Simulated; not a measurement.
Eight cases of atomisation energy with Al to Br (electronic energies, kcal/mol), geometries: B3LYP-D3(BJ)/def2-TZVP. Functionals by the program in def2-TZVPD; columns hold the difference against the high level (AFQMC by cisd_afqmc): A = CCSD(T)/CBS(cc-pV(Q+d)Z,cc-pV(5+d)Z) + [CCSDT(Q) - CCSD(T)]/cc-pV(D+d)Z + core + X2C; B = CCSD(T)/CBS(cc-pV(Q+d)Z,cc-pV(5+d)Z) + [CCSDT(Q) - CCSD(T)]/cc-pV(Q+d)Z + [CCSDTQ - CCSDT(Q)]/cc-pV(D+d)Z + core + X2C; C = CCSD(T)/CBS(cc-pV(Q+d)Z,cc-pV(5+d)Z) + [CCSDT(Q) - CCSD(T)]/cc-pV(T+d)Z + [CCSDTQ - CCSDT(Q)]/cc-pV(D+d)Z + core + X2C; D = CCSD(T)/CBS(cc-pVQZ,cc-pV5Z) + [CCSDT(Q) - CCSD(T)]/cc-pVDZ; E = CCSD(T)/CBS(def2-TZVPP,def2-QZVPP) + [CCSDT(Q) - CCSD(T)]/def2-QZVPP + [FCI - CCSDT(Q)]/def2-SVP; F = CCSD(T)/CBS(def2-TZVPP,def2-QZVPP) + [CCSDT(Q) - CCSD(T)]/def2-SVP. The cases were drawn at random from those of this class that have a high level and all functionals, leaving out states under which another spin lies or may lie. Left out are anions, K, Ca, elements past Kr, ionisation of Li, Na and Mg, pi-pi* triplets of linear molecules and other triplets made from a closed-shell parent. Runs that doubt their state, and full CI more than 15 mEh from coupled cluster, are set aside; a case stays where another high level and all functionals remain. AFQMC serves as high level only in triple zeta or larger, with a steady walk, a bar under 0.8 kcal/mol and agreement with other high levels or trials where they ran; where none ran, an unstable determinant or (outside 3d species) a high T1 diagnostic also bars it, so strongly correlated cases are thinned. No case was kept or dropped by the size of a functional's miss. Each difference is the functional minus the high level; affinities count positive where energy is released, gaps as the second state minus the first. Radicals and triplets start from unrestricted determinants; spin-orbit coupling is neglected. Correlated methods leave the cores frozen (noble-gas shells, and filled d and f shells in the p block). Rows without X2C or -DK are non-relativistic. CBS(X,Y): correlation extrapolated as X^-3, Hartree-Fock from the larger set (Q,5: extrapolated as (X+1)exp(-9√X)). A bracket is a step between two methods taken in the basis named. The functionals are non-relativistic, so their misses hold any scalar relativity. Double hybrids freeze cores in their MP2 part. 'core' is core correlation in cc-pwCVTZ (1s frozen past Ne), 'X2C' scalar relativity in cc-pVTZ-DK, both at CCSD(T). Full CI freezes restricted core orbitals, also for open shells; the composite that ends in it estimates full CI at the basis-set limit. For partners of very few electrons the exact lower level stands in for a higher one. Spin-orbit terms, left out, reach several kcal/mol for Br and I, and more for heavier atoms. The T1 diagnostic of O2Si (O=[Si]=O, singlet) reaches 0.027 in the sets run. The restricted determinant of C2H2Cl2 (Cl/C=C/Cl, singlet) is unstable towards broken spin symmetry in at least one set run. The UHF reference of NSi (N#[Si], doublet) is spin-contaminated (<S^2> up to 0.45 over the pure value in the sets run).

| case | level | value | PBE | B2PLYP | B3LYP |
|---|---|---|---|---|---|
| GaF3 (SMILES [F][Ga]([F])[F]) | D | 351.5 | -8.8 | -15.3 | -26.3 |
| SiO2 (SMILES [Si](=O)=O) | C | 298.0 | 10.9 | -3.5 | -9.2 |
| C2H2Cl2 (SMILES Cl/C=C/Cl) | A | 522.4 | 18.2 | -9.6 | -9.5 |
| NaCl (SMILES [Na][Cl]) | E | 99.8 | -5.4 | -5.4 | -7.0 |
| SiH4 (silane, SMILES [SiH4]) | C | 323.9 | -10.4 | -4.8 | -0.2 |
| CHBr2F (dibromo(fluoro)methane, SMILES FC(Br)Br) | D | 352.6 | 18.0 | -7.1 | -8.2 |
| SiN (SMILES N#[Si], doublet) | B | 109.3 | 9.8 | -6.0 | -1.2 |
| CHBrClF ((S)-bromo-chloro-fluoromethane, SMILES F[C@@H](Cl)Br) | F | 365.5 | 18.2 | -7.1 | -8.3 |

Over these rows, PBE: mean +6.3, mean absolute 12.5, median absolute 10.6, largest +18.2; B2PLYP: mean -7.4, mean absolute 7.4, median absolute 6.6, largest -15.3; B3LYP: mean -8.7, mean absolute 8.7, median absolute 8.3, largest -26.3 kcal/mol. PBE lies above in 5 and below in 3 of the eight.
